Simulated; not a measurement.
## Zinc-blende HgS (metastable phase): band gap by level of theory

No measured value is used here.

```csv
level (code),value (eV),cell (Å³/atom)
PBE,0.00,24.91
rVV10,0.00,27.17
HSE06,0.43,24.91
Hartree–Fock,[?],27.85
```

Question: Some entries are withheld; supply them.

Answer: 
- Hartree–Fock, value (eV): 6.24

Computed values are for a static lattice. Levels without +SOC have no spin–orbit coupling; where heavier elements are present it shifts gaps, mostly down, and can invert bands. A gap of zero means that the bands touch or overlap; how far they overlap is not shown. Hartree–Fock: the relaxed zinc-blende cell is over a tenth larger than the published one; the method leaves out electron correlation. Values are at the published cell; rVV10 at the level's own equilibrium cell; Hartree–Fock at the level's own relaxed cell. Cutoffs and k meshes differ between the levels. The program's density-functional and Hartree–Fock values are scalar-relativistic unless marked +SOC, with PAW data made under PBE.
